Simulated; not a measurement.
System: 1T (CdI2-type) ZrTe₂. Method: r²SCAN (PAW).

Settings: plane-wave cutoff 560 eV, 18×18×8 k mesh (along the axes of the cell as run), Fermi–Dirac smearing 0.05 eV, scalar-relativistic PAW data made under PBE.

Energies at three volumes about the minimum:

| V (Å³/atom) | E − E_lowest (meV/atom) |
|---|---|
| 31.853 | 0.73 |
| 32.503 | 0.00 |
| 33.153 | 0.54 |

**Question.** Fit a parabola by hand: where is the minimum, and what is the bulk modulus?

**Answer.** Slopes: (0.00 − 0.73)/(32.503 − 31.853) = -1.123 and (0.54 − 0.00)/(33.153 − 32.503) = 0.831 meV/Å³. Curvature E″ = 2 × (0.831 − (-1.123))/(33.153 − 31.853) = 3.006 meV/Å⁶. From the middle of the first interval, the slope vanishes at V0 = 32.1780 − (-1.123)/3.006 = 32.552 Å³/atom. B = V0 E″ = 32.552 × 3.006 meV/Å³ × 0.1602 GPa per meV/Å³ = 15.7 GPa. The full Birch–Murnaghan fit to all volumes gives V0 = 32.522 Å³/atom and B0 = 15.3 GPa.

Shape and atoms are relaxed at each volume.

Note: the cell comes from a level without a dispersion term, which matters for the spacing of layers, chains or molecules; the relaxation could not lower the start's symmetry, so the cell can be a saddle point above a distorted one; the cell has widely spaced layers and the level no dispersion term, so their spacing and the moduli can rest on weak binding.
